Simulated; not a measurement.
# A rate constant, worked out

An elementary step of C₂H₄Cl₂, singlet (C₂H₄Cl₂ (ClCCCl) → C₂H₃Cl (C=CCl) + HCl; Cl–C, C–H broken or loosened, Cl–H formed or tightened). The start structure is the reactant molecule, and the electronic barrier above it is 2.873 eV by CCSD(T) at an estimated basis limit (MP2 extrapolated from triple and quadruple zeta, plus CCSD(T) − MP2 in triple zeta). Program: an electronic-structure code. Basis: def2-TZVPP and def2-QZVPP. Cores are frozen in the correlated methods. Extrapolation: Hartree–Fock as exp(−7.88 √X), correlation as X^−2.97. Harmonic wavenumbers at PBE0-D4/def2-TZVP, in cm⁻¹:

Start: 115, 262, 414, 686, 708, 900, 961, 1061, 1164, 1232, 1315, 1340, 1462, 1464, 3086, 3094, 3148, 3162.

Saddle: 1650i, 114, 291, 358, 390, 685, 735, 823, 1021, 1047, 1130, 1269, 1340, 1415, 1550, 3194, 3204, 3304.

Problem. Work out the transition-state-theory rate constant at 700 K from these numbers alone (harmonic vibrations; rotation, path degeneracy and anharmonicity left out), and the Wigner tunnelling factor. Use 1 cm⁻¹ = 1.2398 × 10⁻⁴ eV and k_B = 8.617 × 10⁻⁵ eV/K.

Solution. Zero-point energies, half the sums: start 25574/2 cm⁻¹ = 1.5854 eV; saddle, real modes only, 21870/2 cm⁻¹ = 1.3558 eV.
Barrier with zero-point energy: 2.873 + 1.3558 − 1.5854 = 2.6434 eV.
k_BT = 0.06032 eV, so the barrier is 43.82 k_BT.
Vibrational partition functions from the zero-point level, ln q = −Σ ln(1 − exp(−hν/k_BT)): start 4.399, saddle 4.947.
k = (k_BT/h) exp(ln q‡ − ln q) exp(−E0/k_BT), with log₁₀(k_BT/h in s⁻¹) = 13.16: log₁₀ k = 13.16 + (0.548 − 43.82)/2.3026 = -5.63, so k ≈ 2 × 10^(-6) s⁻¹.
Wigner factor: 1 + (hν‡/k_BT)²/24 = 1 + (3.39)²/24 = 1.48. A change of 1 kcal/mol (0.043 eV) in the barrier would change k by a factor of 2.1 at this temperature.

No T1 diagnostic of these runs exceeds 0.023.

For scale, one of the runs: CCSD(T)/def2-TZVPP, 202 basis functions, launched by `dft run in.yaml --threads 4 --pin off --events-out ev --progress --plain --max-ram 9574MiB`. The run took 36 s on 4 CPU threads of a Oxide Virtual Turin-like (shared host), with 2.4 GiB of host memory at its peak.
